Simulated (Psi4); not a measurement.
**HF/aug-pcseg-3 (density fitting, sweep point 4) run of BF (SMILES [B]F)**

Aim: the vertical ionisation energy of BF at HF/aug-pcseg-3 (density fitting, sweep point 4), from 2 runs. 

The results are computed with Psi4 1.11.

### Step 1. The structure to begin with

BF has 2 atoms, charge 0, and is taken as a singlet. As SMILES, `[B]F`. Geometry: relaxed at PBE0-D4/def2-TZVP.

Bond lengths: B1–F2 1.263 Å.

### Step 2. The energy at HF/aug-pcseg-3 (density fitting, sweep point 4)

Contents of bf.inp:

```
memory 1600 mb

molecule m {
  0 1
  B      0.000000     0.000000    -0.009350
  F      0.000000     0.000000     1.253740
  symmetry c1
}

set puream true
set scf_type df

e_tot = energy("scf/aug-pcseg-3")
```

Launch:

```console
$ psi4 bf.inp bf.out -n 1
```

bf.out:

```text
[...]
  Running in c1 symmetry.
[...]
  Nuclear repulsion =   18.852951476260600
[...]
  Multiplicity = 1
[...]
  Nalpha       = 7
  Nbeta        = 7
[...]
    Number of basis functions: 170
[...]
   @DF-RHF iter   1:  -124.14697367657629   -7.48517e-01   1.48633e-03 DIIS/ADIIS
[...]
   @DF-RHF iter   6:  -124.16615661656053   -2.94212e-07   7.14600e-07 DIIS
[...]
    Orbital Energies [Eh]
    ---------------------
    Doubly Occupied:
       1A    -26.374491     2A     -7.710386     3A     -1.699069
       4A     -0.854798     5A     -0.745860     6A     -0.745860
       7A     -0.405109
[...]
  @DF-RHF Final Energy:  -124.16615661656053
   => Energetics <=
    Nuclear Repulsion Energy =             18.8529514762605999
    One-Electron Energy =                -208.9670668878013657
    Two-Electron Energy =                  65.9479587949802237
    Total Energy =                       -124.1661566165605279
[...]
 Multipole Moments:
 ------------------------------------------------------------------------------------
     Multipole            Electronic (a.u.)      Nuclear  (a.u.)        Total (a.u.)
 ------------------------------------------------------------------------------------
 L = 1.  Multiply by 2.5417464519 to convert [e a0] to [Debye]
 Dipole X            :         -0.0000000            0.0000000           -0.0000000
 Dipole Y            :         -0.0000000            0.0000000           -0.0000000
 Dipole Z            :          0.0168985            0.3254674            0.3423659
 Magnitude           :                                                    0.3423659
[...]
```

Wall time 3.6 s (1 thread of Intel Xeon at 2.70GHz, shared host); peak memory 0.27 GiB.

### Step 3. The doublet cation, same level

Contents of input.in:

```
memory 1600 MB

molecule {
  1 2
  B      0.000000     0.000000    -0.009350
  F      0.000000     0.000000     1.253740
  symmetry c1
}

set {
  reference uhf
  puream    true
  scf_type  df
  maxiter   100
}

e_tot, wfn = energy('scf/aug-pcseg-3', return_wfn=True)
```

Launch:

```console
$ psi4 input.in input.out -n 1
```

input.out:

```text
[...]
  Running in c1 symmetry.
[...]
  Nuclear repulsion =   18.852951476260600
[...]
  Multiplicity = 2
[...]
  Nalpha       = 7
  Nbeta        = 6
[...]
    Number of basis functions: 170
[...]
   @DF-UHF iter   1:  -123.73054812990887   -3.32091e-01   2.00079e-03 DIIS/ADIIS
[...]
   @DF-UHF iter   8:  -123.80067814084227   -7.15612e-07   8.39949e-07 DIIS
[...]
   @S^2 Observed:                7.532636660E-01
[...]
    Orbital Energies [Eh]
    ---------------------
    Alpha Occupied:
       1A    -26.700090     2A     -8.185902     3A     -2.010532
       4A     -1.166121     5A     -1.045858     6A     -1.045858
       7A     -0.889800
    Alpha Virtual:
       8A     -0.248575     9A     -0.248575    10A     -0.119829
      11A     -0.096859    12A     -0.081183    13A     -0.081183
      14A     -0.046096    15A     -0.039943    16A     -0.039943
      17A     -0.028783    18A     -0.028783    19A     -0.027286
      20A     -0.019565    21A     -0.019565    22A      0.008922
      23A      0.017625    24A      0.017625    25A      0.036519
[...]
  @DF-UHF Final Energy:  -123.80067814084227
   => Energetics <=
    Nuclear Repulsion Energy =             18.8529514762605999
    One-Electron Energy =                -204.1507476069626250
    Two-Electron Energy =                  61.4971179898597455
    Total Energy =                       -123.8006781408422654
  UHF NO Occupations:
  HONO-2 :    5  A 1.9992249
  HONO-1 :    6  A 1.9992249
[...]
 Multipole Moments:
 ------------------------------------------------------------------------------------
     Multipole            Electronic (a.u.)      Nuclear  (a.u.)        Total (a.u.)
 ------------------------------------------------------------------------------------
 L = 1.  Multiply by 2.5417464519 to convert [e a0] to [Debye]
 Dipole X            :         -0.0000000            0.0000000           -0.0000000
 Dipole Y            :         -0.0000000            0.0000000           -0.0000000
 Dipole Z            :         -1.9383215            0.3254674           -1.6128540
 Magnitude           :                                                    1.6128540
[...]
```

Run time: 3.9 s. Hardware: 1 thread of Intel Xeon at 2.70GHz, shared host; peak memory 0.28 GiB.

### Step 4. What came out

At HF/aug-pcseg-3 (density fitting, sweep point 4):

| quantity | value |
| --- | --- |
| singlet BF: total energy | -124.16616 Eh |
| singlet BF: dipole moment | 0.87 D |
| singlet BF: HOMO energy | -11.02 eV |
| singlet BF: LUMO energy | 0.66 eV |
| singlet BF: HOMO–LUMO gap | 11.68 eV |
| doublet cation: total energy | -123.80068 Eh |
| doublet cation: HOMO energy (highest over α and β) | -24.21 eV |
| doublet cation: LUMO energy (lowest over α and β) | -9.11 eV |
| doublet cation: ⟨S²⟩ | 0.753 |
| vertical ionisation energy (to the doublet cation) | 9.945 eV |

In words: The vertical ionisation energy comes to 9.95 eV (229 kcal/mol). The negative HOMO energy of the first species, 11.02 eV, lies 1.08 eV above that difference.
